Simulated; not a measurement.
For Si (I4₁/amd, No. 141, 2 atoms in the primitive cell, a and c those of the conventional body-centred cell; start mp-92; another form than the element's usual one), PBE (PAW) gives:

- equilibrium lattice constant a = 4.810 Å
- c axis length = 2.657 Å

### Question
What does r²SCAN-D4 (plane waves, PAW) give for the same quantities?

### Answer

- lattice constant a: 4.775 Å (shrinks by 0.7 %)
- lattice parameter c: 2.643 Å (decreases by 0.5 %)

Changes are worked out from the printed values.

Unless a cell is named, each level is at its own relaxed cell (PBE 15.37, r²SCAN-D4 15.07 Å³/atom).

Caveats: the relaxation could not lower the start's symmetry, so the cell can be a saddle point above a distorted one (PBE, r²SCAN-D4). The program's density-functional and Hartree–Fock values are scalar-relativistic unless marked +SOC, with PAW data made under PBE.

A start named mp-… is a Materials Project structure, which need not be a measured phase.

The program is a quantum-chemistry and plane-wave code.
